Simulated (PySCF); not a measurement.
Input file for PySCF: R-HF/3-21G on CS, 2S+1 = 1, a spin state set in the input, which need not be the lowest, a point of a bond scan (R = 1.422 Å).

```python
from pyscf import gto, scf, dft, mp
from pyscf.data.elements import chemcore

mol = gto.M(
    atom='''
    C     0.00000000    0.00000000    0.00000000
    S     0.00000000    0.00000000    1.42217500
    ''',
    basis='3-21g',
    charge=0, spin=0, verbose=3, max_memory=1800)
mf = scf.RHF(mol)
mf.conv_tol = 1e-8
mf.max_cycle = 100
mf.kernel()
if not mf.converged:
    mf = mf.newton().run(mf.mo_coeff, mf.mo_occ)
```

Program output:

```
converged SCF energy = -433.097361921557
```

Self-consistency was reached.

Cost: very roughly 0.12 core-seconds.
